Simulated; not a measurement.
C4H6, SMILES `CC1C=C1` (charge 0, multiplicity 1).

Z-matrix (Å, degrees):
```
C
H 1 1.0916
C 1 1.5038 2 117.65
C 3 1.2894 1 64.61 2 -104.40
H 3 1.0758 4 149.28 1 178.55
H 4 1.0758 3 149.28 5 0.00
C 1 1.5149 2 113.21 4 -151.05
H 7 1.0919 1 110.81 2 180.00
H 7 1.0936 8 108.05 1 -122.01
H 7 1.0936 8 108.05 9 -115.98
```
Charge 0, spin multiplicity 1.

Frozen-core energies in 6-31g from the program at a geometry from B3LYP-D3(BJ)/def2-TZVP; the HF reference has <S^2> = 0.00 (restricted, and unstable towards unrestricted orbitals) and the T1 diagnostic is 0.008.

```
level  energy (Ha)
-----  -----------
HF      -154.78767
MP2     -155.14844
CCSD    -155.18864
```

Question: Estimate the energies of CCSD(T), CCSDT and CCSDT(Q), and give each level's difference from CCSDT(Q).

Answer: 
```
level     energy (Ha)  difference from CCSDT(Q) (mHa)
--------  -----------  ------------------------------
MP2        -155.14844                           53.33
CCSD       -155.18864                           13.13
CCSD(T)    -155.20024                            1.53
CCSDT      -155.20071                            1.06
CCSDT(Q)   -155.20177                            0.00
```
